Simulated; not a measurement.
**H2Si: levels of theory**

Aim: for H2Si, compare levels of theory; the runs are relaxing the atoms, batch in weak fields and harmonic vibrations.

Method: Hartree-Fock, Gaussian basis cc-pV(T+d)Z, and further levels as typed in the inputs.

### 1 The system as given

Bond lengths: Si1–H2 1.506 Å, Si1–H3 1.506 Å. Angles: H2–Si1–H3 91.6°.

As a file:

```xyz
3

Si    0.0000    0.0000    0.0000
H     1.0800    0.0000    1.0500
H    -1.0800    0.0000    1.0500
```

### 2 Relaxing the atoms: H2Si

input.yaml

```yaml
relax:
  f_tol: 0.001
  max_steps: 200
crystal:
  periodic: [false, false, false]
  atoms:
    - { symbol: Si, position_ang: [0.0, 0.0, 0.0] }
    - { symbol: H, position_ang: [1.08, 0.0, 1.05] }
    - { symbol: H, position_ang: [-1.08, 0.0, 1.05] }
basis:
  gaussian: { orbitals: "cc-pV(T+d)Z.json" }
hamiltonian:
  xc: hf
```

Launch:

```sh
$ dft run input.yaml --threads 1 --pin off --max-ram 3072MiB --backend cpu --events-out ev --progress --plain --runs-dir out
```

What it wrote, shortened:

```text
Warning: RAYON_NUM_THREADS=1 ignored (pool sized by the plan → 1); use --threads N
[...]
Functional definition: HF
[...]
523 factors; their error is unknown
[...]
mean field -7892.16707914 eV, -290.0317906555 hartree, gradient 3.0e-6 eV, S^2 0.000000; 0 other end points of the search recorded, 0 dependent functions left out
[...]
reference -7892.16707914 eV, -290.0317906555 hartree; 8, 8 occupied and 59, 59 virtual orbitals, 523 factors
relax step   1: F+E_penalty+E_count = -7892.16707914 eV  Δ(F+E_penalty+E_count) = +0.000e0 eV  max|allowed force component| = 1.374e-1 eV/Å  Δτ_max = 0.0000 Å  (29 SCF iters, accepted)
[...]
relax step   4: F+E_penalty+E_count = -7892.17035316 eV  Δ(F+E_penalty+E_count) = -3.415e-6 eV  max|allowed force component| = 2.786e-3 eV/Å  Δτ_max = 0.0004 Å  (26 SCF iters, accepted)
[...]
relax step   5: F+E_penalty+E_count = -7892.17035337 eV  Δ(F+E_penalty+E_count) = -2.117e-7 eV  max|allowed force component| = 1.999e-5 eV/Å  Δτ_max = 0.0001 Å  (26 SCF iters, accepted)
523 factors; their error is unknown
mean field -7892.17035337 eV, -290.0319109811 hartree, gradient 3.5e-6 eV, S^2 0.000000; 1 other end points of the search recorded, 0 dependent functions left out
[...]
reference -7892.17035337 eV, -290.0319109811 hartree; 8, 8 occupied and 59, 59 virtual orbitals, 523 factors
Total energy: -7892.17035337 eV, -290.0319109811 hartree
Atom 0 at    -0.000000    -0.000000     0.010624 Å, force     0.000000     0.000000    -0.000012 eV/Å
Atom 1 at     1.100562     0.000000     1.044688 Å, force     0.000020    -0.000000     0.000006 eV/Å
Atom 2 at    -1.100562     0.000000     1.044688 Å, force    -0.000020    -0.000000     0.000006 eV/Å
Dipole moment:    -0.000000    -0.000000     0.065772 e Å
```

Wall time 1.4 s (1 thread of Intel Xeon Platinum 8488C (Sapphire Rapids), shared host); peak memory 0.11 GiB.

Step by step:

| step | energy from step 1 (eV) | largest force component (eV/Å) |
| --- | --- | --- |
| 1 | 0.0000 | 0.1374 |
| 2 | 0.0006 | 0.1579 |
| 3 | -0.0033 | 0.0116 |
| 4 | -0.0033 | 0.0028 |
| 5 | -0.0033 | 0.0000 |

Step 1 is the start. Step 2 was tried and not accepted.

Before: Bond lengths: Si1–H2 1.506 Å, Si1–H3 1.506 Å. Angles: H2–Si1–H3 91.6°.

After: Bond lengths: Si1–H2 1.510 Å, Si1–H3 1.510 Å. Angles: H2–Si1–H3 93.6°.

### 3 Batch in weak fields

It takes final geometries of earlier steps.

input.yaml

```yaml
hamiltonian:
  xc: hf
batch:
  members: [f0p.yaml, f0m.yaml, f1p.yaml, f1m.yaml, f2p.yaml, f2m.yaml]
output:
  forces: true
scf:
  lower_state_search: "off"
# f0m.yaml, one of 6 members:
crystal:
  periodic: [false, false, false]
  atoms:
    - { symbol: Si, position_ang: [0.0, 0.0, 0.01062426] }
    - { symbol: H, position_ang: [1.10056218, 0.0, 1.04468787] }
    - { symbol: H, position_ang: [-1.10056218, 0.0, 1.04468787] }
basis:
  gaussian:
    orbitals: "cc-pV(T+d)Z.json"
    point_charges:
      - { charge: 2.500062, position_ang: [60.0, 0.0, 0.7] }
      - { charge: -2.500062, position_ang: [-60.0, 0.0, 0.7] }
```

What it wrote, shortened:

```text
Warning: RAYON_NUM_THREADS=1 ignored (pool sized by the plan → 1); use --threads N
[...]
[... 1 set-up line as earlier in the session ...]
[...]
Member 0: Total energy: -7892.17042478 eV, -290.0319136054 hartree
Member 0: Atom 0 at     0.000000     0.000000     0.010624 Å, force     0.011524    -0.000000    -0.000039 eV/Å
Member 0: Atom 1 at     1.100562     0.000000     1.044688 Å, force    -0.005714     0.000000    -0.005985 eV/Å
Member 0: Atom 2 at    -1.100562     0.000000     1.044688 Å, force    -0.005812     0.000000     0.006024 eV/Å
Member 0: Dipole moment:     0.007142     0.000000     0.065772 e Å
Member 0: Checks for a lower state left out: stability, starts, cluster_reference, orbital_swaps, neighbouring_geometries, increment
Member 1: Total energy: -7892.17042478 eV, -290.0319136054 hartree
Member 1: Atom 0 at     0.000000     0.000000     0.010624 Å, force    -0.011524    -0.000000    -0.000039 eV/Å
[...]
Member 4: Atom 0 at     0.000000     0.000000     0.010624 Å, force     0.000000    -0.000000     0.016094 eV/Å
Member 4: Atom 1 at     1.100562     0.000000     1.044688 Å, force    -0.002096     0.000000    -0.008055 eV/Å
Member 4: Atom 2 at    -1.100562     0.000000     1.044688 Å, force     0.002096     0.000000    -0.008055 eV/Å
Member 4: Dipole moment:    -0.000000     0.000000     0.072314 e Å
Member 4: Checks for a lower state left out: stability, starts, cluster_reference, orbital_swaps, neighbouring_geometries, increment
Member 5: Total energy: -7892.16909122 eV, -290.0318645981 hartree
Member 5: Atom 0 at     0.000000     0.000000     0.010624 Å, force     0.000000    -0.000000    -0.016230 eV/Å
Member 5: Atom 1 at     1.100562     0.000000     1.044688 Å, force     0.002159     0.000000     0.008123 eV/Å
Member 5: Atom 2 at    -1.100562     0.000000     1.044688 Å, force    -0.002159     0.000000     0.008123 eV/Å
Member 5: Dipole moment:    -0.000000     0.000000     0.059233 e Å
Member 5: Checks for a lower state left out: stability, starts, cluster_reference, orbital_swaps, neighbouring_geometries, increment
```

It took 1.1 s on 1 thread of Intel Xeon Platinum 8488C (Sapphire Rapids), shared host; peak memory 0.11 GiB.

### 4 Harmonic vibrations

It takes the final geometry of step 3.

input.yaml

```yaml
crystal:
  periodic: [false, false, false]
  atoms:
    - { symbol: Si, position_ang: [0.0, 0.0, 0.01062426] }
    - { symbol: H, position_ang: [1.10056218, 0.0, 1.04468787] }
    - { symbol: H, position_ang: [-1.10056218, 0.0, 1.04468787] }
basis:
  gaussian: { orbitals: "cc-pV(T+d)Z.json" }
hamiltonian:
  xc: hf
phonons: {}
```

Launch:

```sh
$ dft run input.yaml --threads 1 --pin off --max-ram 3072MiB --backend cpu --events-out ev --progress --plain --runs-dir out
```

What it wrote, shortened:

```text
Warning: RAYON_NUM_THREADS=1 ignored (pool sized by the plan → 1); use --threads N
[...]
[... 1 set-up line as earlier in the session ...]
[...]
523 factors; their error is unknown
[...]
mean field -7892.17035337 eV, -290.0319109811 hartree, gradient 3.6e-6 eV, S^2 0.000000; 0 other end points of the search recorded, 0 dependent functions left out
[...]
reference -7892.17035337 eV, -290.0319109811 hartree; 8, 8 occupied and 59, 59 virtual orbitals, 523 factors
[...]
523 factors; their error is unknown
[...]
mean field -7892.17031526 eV, -290.0319095805 hartree, gradient 1.0e-6 eV, S^2 0.000000; 0 other end points of the search recorded, 0 dependent functions left out
[...]
reference -7892.17031526 eV, -290.0319095805 hartree; 8, 8 occupied and 59, 59 virtual orbitals, 523 factors
[...]
523 factors; their error is unknown
[...]
523 factors; their error is unknown
mean field -7892.17033991 eV, -290.0319104864 hartree, gradient 9.9e-7 eV, S^2 0.000000; 0 other end points of the search recorded, 0 dependent functions left out
[...]
reference -7892.17033991 eV, -290.0319104864 hartree; 8, 8 occupied and 59, 59 virtual orbitals, 523 factors
[...]
523 factors; their error is unknown
mean field -7892.17033990 eV, -290.0319104862 hartree, gradient 9.9e-7 eV, S^2 0.000000; 0 other end points of the search recorded, 0 dependent functions left out
[...]
reference -7892.17033990 eV, -290.0319104862 hartree; 8, 8 occupied and 59, 59 virtual orbitals, 523 factors
Total energy: -7892.17035337 eV, -290.0319109811 hartree
Atom 0 at     0.000000     0.000000     0.010624 Å, force     0.000000    -0.000000    -0.000012 eV/Å
Atom 1 at     1.100562     0.000000     1.044688 Å, force     0.000020     0.000000     0.000006 eV/Å
Atom 2 at    -1.100562     0.000000     1.044688 Å, force    -0.000020     0.000000     0.000006 eV/Å
Dipole moment:    -0.000000    -0.000000     0.065772 e Å
Vibrations: 1104.12 2137.22 2150.11 cm⁻¹, zero-point energy 0.334227 eV
```

Wall time 1.3 s (1 thread of Intel Xeon Platinum 8488C (Sapphire Rapids), shared host); peak memory 0.12 GiB.

Harmonic frequencies from the force constants, with rigid motions projected out (i: imaginary):

| mode | cm⁻¹ | IR (km/mol) |
| --- | --- | --- |
| 1 | 1104 | 108.6 |
| 2 | 2138 | 345.7 |
| 3 | 2150 | 252.6 |

### 5 Relaxing the atoms: LDA, Gaussian basis cc-pV(T+d)Z

input.yaml

```yaml
relax:
  f_tol: 0.001
  max_steps: 200
crystal:
  periodic: [false, false, false]
  atoms:
    - { symbol: Si, position_ang: [0.0, 0.0, 0.0] }
    - { symbol: H, position_ang: [1.08, 0.0, 1.05] }
    - { symbol: H, position_ang: [-1.08, 0.0, 1.05] }
basis:
  gaussian: { orbitals: "cc-pV(T+d)Z.json" }
hamiltonian:
  xc: lda
```

Launch:

```sh
$ dft run input.yaml --threads 1 --pin off --max-ram 3072MiB --backend cpu --events-out ev --progress --plain --runs-dir out
```

What it wrote, shortened:

```text
Warning: RAYON_NUM_THREADS=1 ignored (pool sized by the plan → 1); use --threads N
[...]
Functional definition: SPW92
[...]
418 factors; their error is unknown
[...]
mean field -7875.72635926 eV, -289.4276053438 hartree, gradient 9.5e-6 eV, S^2 0.000000; 0 other end points of the search recorded, 0 dependent functions left out
[...]
reference -7875.72638387 eV, -289.4276062483 hartree; 8, 8 occupied and 59, 59 virtual orbitals, 418 factors
relax step   1: F+E_penalty+E_count = -7875.72635926 eV  Δ(F+E_penalty+E_count) = +0.000e0 eV  max|allowed force component| = 7.454e-1 eV/Å  Δτ_max = 0.0000 Å  (23 SCF iters, accepted)
[...]
relax step   4: F+E_penalty+E_count = -7875.74236401 eV  Δ(F+E_penalty+E_count) = -5.562e-5 eV  max|allowed force component| = 1.637e-2 eV/Å  Δτ_max = 0.0043 Å  (27 SCF iters, accepted)
[...]
relax step   5: F+E_penalty+E_count = -7875.74237449 eV  Δ(F+E_penalty+E_count) = -1.048e-5 eV  max|allowed force component| = 2.627e-4 eV/Å  Δτ_max = 0.0010 Å  (18 SCF iters, accepted)
418 factors; their error is unknown
mean field -7875.74237449 eV, -289.4281938924 hartree, gradient 7.6e-5 eV, S^2 0.000000; 1 other end points of the search recorded, 0 dependent functions left out
[...]
reference -7875.74239910 eV, -289.4281947970 hartree; 8, 8 occupied and 59, 59 virtual orbitals, 418 factors
Total energy: -7875.74239910 eV, -289.4281947970 hartree
Atom 0 at     0.000000    -0.000000    -0.026406 Å, force     0.000000     0.000000    -0.000263 eV/Å
Atom 1 at     1.085436    -0.000000     1.063203 Å, force     0.000129    -0.000000     0.000131 eV/Å
Atom 2 at    -1.085436     0.000000     1.063203 Å, force    -0.000129     0.000000     0.000131 eV/Å
Dipole moment:     0.000000    -0.000000     0.027025 e Å
```

Wall time 1.6 s (1 thread of Intel Xeon Platinum 8488C (Sapphire Rapids), shared host); peak memory 0.1 GiB.

Step by step:

```csv
step,energy from step 1 (eV),largest force component (eV/Å)
1,0.0000,0.7454
2,-0.0140,0.1704
3,-0.0159,0.0191
4,-0.0160,0.0164
5,-0.0160,0.0003
```

Step 1 is the start.

Before: Bond lengths: Si1–H2 1.506 Å, Si1–H3 1.506 Å. Angles: H2–Si1–H3 91.6°.

After: Bond lengths: Si1–H2 1.538 Å, Si1–H3 1.538 Å. Angles: H2–Si1–H3 89.8°.

### 6 Batch in weak fields

It takes final geometries of earlier steps.

input.yaml

```yaml
hamiltonian:
  xc: lda
batch:
  members: [f0p.yaml, f0m.yaml, f1p.yaml, f1m.yaml, f2p.yaml, f2m.yaml]
output:
  forces: true
scf:
  lower_state_search: "off"
# f0m.yaml, one of 6 members:
crystal:
  periodic: [false, false, false]
  atoms:
    - { symbol: Si, position_ang: [0.0, 0.0, -0.02640633] }
    - { symbol: H, position_ang: [1.08543635, 0.0, 1.06320316] }
    - { symbol: H, position_ang: [-1.08543635, 0.0, 1.06320316] }
basis:
  gaussian:
    orbitals: "cc-pV(T+d)Z.json"
    point_charges:
      - { charge: 2.500062, position_ang: [60.0, 0.0, 0.7] }
      - { charge: -2.500062, position_ang: [-60.0, 0.0, 0.7] }
```

What it wrote, shortened:

```text
Warning: RAYON_NUM_THREADS=1 ignored (pool sized by the plan → 1); use --threads N
[...]
[... 1 set-up line as earlier in the session ...]
[...]
Member 0: Total energy: -7875.74247424 eV, -289.4281975583 hartree
Member 0: Atom 0 at     0.000000     0.000000    -0.026406 Å, force     0.008919    -0.000000    -0.000288 eV/Å
Member 0: Atom 1 at     1.085436     0.000000     1.063203 Å, force    -0.004303     0.000000    -0.004578 eV/Å
Member 0: Atom 2 at    -1.085436     0.000000     1.063203 Å, force    -0.004619     0.000000     0.004866 eV/Å
Member 0: Dipole moment:     0.007515     0.000000     0.027025 e Å
Member 0: Checks for a lower state left out: stability, starts, cluster_reference, orbital_swaps, neighbouring_geometries, increment
Member 1: Total energy: -7875.74247424 eV, -289.4281975583 hartree
Member 1: Atom 0 at     0.000000     0.000000    -0.026406 Å, force    -0.008919    -0.000000    -0.000288 eV/Å
[...]
Member 4: Atom 0 at     0.000000     0.000000    -0.026406 Å, force    -0.000000    -0.000000     0.012739 eV/Å
Member 4: Atom 1 at     1.085436     0.000000     1.063203 Å, force    -0.001774     0.000000    -0.006376 eV/Å
Member 4: Atom 2 at    -1.085436     0.000000     1.063203 Å, force     0.001774     0.000000    -0.006376 eV/Å
Member 4: Dipole moment:     0.000000     0.000000     0.034368 e Å
Member 4: Checks for a lower state left out: stability, starts, cluster_reference, orbital_swaps, neighbouring_geometries, increment
Member 5: Total energy: -7875.74192295 eV, -289.4281772988 hartree
Member 5: Atom 0 at     0.000000     0.000000    -0.026406 Å, force    -0.000000    -0.000000    -0.013390 eV/Å
Member 5: Atom 1 at     1.085436     0.000000     1.063203 Å, force     0.002053     0.000000     0.006701 eV/Å
Member 5: Atom 2 at    -1.085436     0.000000     1.063203 Å, force    -0.002053     0.000000     0.006701 eV/Å
Member 5: Dipole moment:     0.000000     0.000000     0.019684 e Å
Member 5: Checks for a lower state left out: stability, starts, cluster_reference, orbital_swaps, neighbouring_geometries, increment
```

It took 1.3 s on 1 thread of Intel Xeon Platinum 8488C (Sapphire Rapids), shared host; peak memory 0.095 GiB.

### 7 Harmonic vibrations

It takes the final geometry of step 6.

input.yaml

```yaml
crystal:
  periodic: [false, false, false]
  atoms:
    - { symbol: Si, position_ang: [0.0, 0.0, -0.02640633] }
    - { symbol: H, position_ang: [1.08543635, 0.0, 1.06320316] }
    - { symbol: H, position_ang: [-1.08543635, 0.0, 1.06320316] }
basis:
  gaussian: { orbitals: "cc-pV(T+d)Z.json" }
hamiltonian:
  xc: lda
phonons: {}
```

Launch:

```sh
$ dft run input.yaml --threads 1 --pin off --max-ram 3072MiB --backend cpu --events-out ev --progress --plain --runs-dir out
```

What it wrote, shortened:

```text
Warning: RAYON_NUM_THREADS=1 ignored (pool sized by the plan → 1); use --threads N
[...]
[... 1 set-up line as earlier in the session ...]
[...]
418 factors; their error is unknown
[...]
mean field -7875.74237449 eV, -289.4281938924 hartree, gradient 1.0e-5 eV, S^2 0.000000; 0 other end points of the search recorded, 0 dependent functions left out
[...]
reference -7875.74239910 eV, -289.4281947970 hartree; 8, 8 occupied and 59, 59 virtual orbitals, 418 factors
[...]
418 factors; their error is unknown
[...]
mean field -7875.74234241 eV, -289.4281927135 hartree, gradient 1.4e-6 eV, S^2 0.000000; 0 other end points of the search recorded, 0 dependent functions left out
[...]
reference -7875.74236702 eV, -289.4281936181 hartree; 8, 8 occupied and 59, 59 virtual orbitals, 418 factors
[...]
418 factors; their error is unknown
[...]
418 factors; their error is unknown
mean field -7875.74236282 eV, -289.4281934637 hartree, gradient 1.0e-6 eV, S^2 0.000000; 0 other end points of the search recorded, 0 dependent functions left out
[...]
reference -7875.74238743 eV, -289.4281943682 hartree; 8, 8 occupied and 59, 59 virtual orbitals, 418 factors
[...]
418 factors; their error is unknown
mean field -7875.74236235 eV, -289.4281934465 hartree, gradient 9.0e-7 eV, S^2 0.000000; 0 other end points of the search recorded, 0 dependent functions left out
[...]
reference -7875.74238697 eV, -289.4281943511 hartree; 8, 8 occupied and 59, 59 virtual orbitals, 418 factors
Total energy: -7875.74239910 eV, -289.4281947970 hartree
Atom 0 at     0.000000     0.000000    -0.026406 Å, force     0.000000     0.000000    -0.000264 eV/Å
Atom 1 at     1.085436     0.000000     1.063203 Å, force     0.000129    -0.000000     0.000132 eV/Å
Atom 2 at    -1.085436     0.000000     1.063203 Å, force    -0.000129     0.000000     0.000132 eV/Å
Dipole moment:    -0.000000    -0.000000     0.027026 e Å
Vibrations: 956.53 1967.91 1976.94 cm⁻¹, zero-point energy 0.303846 eV
```

Run time: 1.5 s. Hardware: 1 thread of Intel Xeon Platinum 8488C (Sapphire Rapids), shared host; peak memory 0.1 GiB.

Harmonic frequencies from the force constants, with rigid motions projected out (i: imaginary):

| mode | cm⁻¹ | IR (km/mol) |
| --- | --- | --- |
| 1 | 957 | 58.2 |
| 2 | 1968 | 181.1 |
| 3 | 1977 | 210.9 |

### 8 Relaxing the atoms: PBE, Gaussian basis cc-pV(T+d)Z

input.yaml

```yaml
relax:
  f_tol: 0.001
  max_steps: 200
crystal:
  periodic: [false, false, false]
  atoms:
    - { symbol: Si, position_ang: [0.0, 0.0, 0.0] }
    - { symbol: H, position_ang: [1.08, 0.0, 1.05] }
    - { symbol: H, position_ang: [-1.08, 0.0, 1.05] }
basis:
  gaussian: { orbitals: "cc-pV(T+d)Z.json" }
hamiltonian:
  xc: pbe
```

Launch:

```sh
$ dft run input.yaml --threads 1 --pin off --max-ram 3072MiB --backend cpu --events-out ev --progress --plain --runs-dir out
```

What it wrote, shortened:

```text
Warning: RAYON_NUM_THREADS=1 ignored (pool sized by the plan → 1); use --threads N
[...]
Functional definition: PBE
[...]
418 factors; their error is unknown
[...]
mean field -7903.86276654 eV, -290.4615992399 hartree, gradient 1.0e-5 eV, S^2 0.000000; 0 other end points of the search recorded, 0 dependent functions left out
[...]
reference -7903.86279255 eV, -290.4616001954 hartree; 8, 8 occupied and 59, 59 virtual orbitals, 418 factors
relax step   1: F+E_penalty+E_count = -7903.86276654 eV  Δ(F+E_penalty+E_count) = +0.000e0 eV  max|allowed force component| = 7.136e-1 eV/Å  Δτ_max = 0.0000 Å  (23 SCF iters, accepted)
[...]
relax step   4: F+E_penalty+E_count = -7903.87805404 eV  Δ(F+E_penalty+E_count) = -1.089e-4 eV  max|allowed force component| = 6.921e-3 eV/Å  Δτ_max = 0.0050 Å  (26 SCF iters, accepted)
[...]
relax step   5: F+E_penalty+E_count = -7903.87805655 eV  Δ(F+E_penalty+E_count) = -2.507e-6 eV  max|allowed force component| = 7.838e-5 eV/Å  Δτ_max = 0.0005 Å  (16 SCF iters, accepted)
418 factors; their error is unknown
mean field -7903.87805655 eV, -290.4621611372 hartree, gradient 3.7e-5 eV, S^2 0.000000; 1 other end points of the search recorded, 0 dependent functions left out
[...]
reference -7903.87808258 eV, -290.4621620937 hartree; 8, 8 occupied and 59, 59 virtual orbitals, 418 factors
Total energy: -7903.87808258 eV, -290.4621620937 hartree
Atom 0 at    -0.000000    -0.000000    -0.021931 Å, force    -0.000000     0.000000    -0.000078 eV/Å
Atom 1 at     1.092503    -0.000000     1.060965 Å, force     0.000037    -0.000000     0.000039 eV/Å
Atom 2 at    -1.092503     0.000000     1.060965 Å, force    -0.000037    -0.000000     0.000039 eV/Å
Dipole moment:    -0.000000    -0.000000     0.022119 e Å
```

It took 2.3 s on 1 thread of Intel Xeon Platinum 8488C (Sapphire Rapids), shared host; peak memory 0.1 GiB.

Relaxation path:

| step | energy from step 1 (eV) | largest force component (eV/Å) |
| --- | --- | --- |
| 1 | 0.0000 | 0.7136 |
| 2 | -0.0135 | 0.1915 |
| 3 | -0.0152 | 0.0214 |
| 4 | -0.0153 | 0.0069 |
| 5 | -0.0153 | 0.0001 |

Step 1 is the start.

Before: Bond lengths: Si1–H2 1.506 Å, Si1–H3 1.506 Å. Angles: H2–Si1–H3 91.6°.

After: Bond lengths: Si1–H2 1.538 Å, Si1–H3 1.538 Å. Angles: H2–Si1–H3 90.5°.

[end of part 1 of 2]
